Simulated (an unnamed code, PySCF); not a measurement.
Wanted: the gas-phase enthalpy of formation of CCCC=O at 298 K. Reaction (SMILES): CCCC=O + 3 C (CH4) → C=O (CH2O) [formaldehyde] + 3 CC (C2H6) [ethane]; bond separation energy.

Each molecule is optimised on its own at B3LYP-D3(BJ)/def2-TZVP (unnamed code), one conformer each, not searched for the lowest. Correlated levels leave the core frozen unless marked. UHF or UKS for open shells. Spin-orbit coupling is left out. Non-relativistic. CBS marks a two-point X^-3 extrapolation of the correlation energy; Hartree-Fock from the larger set. [CCSD(T)-MP2]/basis is that difference in the basis named. Thermal terms are rigid-rotor harmonic-oscillator values from B3LYP-D3(BJ) frequencies (unnamed code or PySCF) at 298.15 K and 1 atm. 1 Eh = 627.5095 kcal/mol. PBE is always shown; the other two functionals were drawn at random. The atomisation route leaves out scalar relativity and anharmonic zero-point terms, the atoms' spin-orbit terms, and in the frozen-core level the core correlation. Atomic data: G2/97 table in ASE.

Tabulated enthalpies of formation of the partners: C (CH4) -17.8 kcal/mol, ATcT 1.112; C=O (CH2O) -26.1 kcal/mol, ATcT 1.112; CC (C2H6) -20.0 kcal/mol, ATcT 1.112. G2/97 and CRC values are older and not checked against later work.

```csv
level,computed ΔH of the reaction (kcal/mol),ΔHf by atomisation and measured atoms (kcal/mol)
PBE/def2-TZVPD (unnamed code),15.9,-72.9
r2SCAN-D4/def2-TZVPD (unnamed code + dftd4),18.1,-50.7
wB97M-V/def2-TZVPD (unnamed code),16.5,-50.3
"RI-MP2/CBS(cc-pVTZ,cc-pVQZ)+[CCSD(T)-MP2]/cc-pVTZ (unnamed code)",16.3,-48.7
```

Task: Derive ΔHf from the reaction at each level, and compare how far the levels part by the two routes.

Result: 
The partners sum to -32.7 kcal/mol (products minus other reactants), so ΔHf = (-32.7 - ΔH):
- PBE/def2-TZVPD: -48.6; errors +0.3 by the reaction, -24.0 by atomisation
- r2SCAN-D4/def2-TZVPD: -50.8; errors -1.9 by the reaction, -1.8 by atomisation
- wB97M-V/def2-TZVPD: -49.2; errors -0.3 by the reaction, -1.4 by atomisation
- RI-MP2/CBS(cc-pVTZ,cc-pVQZ)+[CCSD(T)-MP2]/cc-pVTZ: -49.0; errors -0.1 by the reaction, +0.2 by atomisation
All levels span 2.2 kcal/mol by the reaction and 24.2 by atomisation; without PBE they span 1.8 and 2.0. The errors are against the measured -48.9 kcal/mol (CRC Handbook).
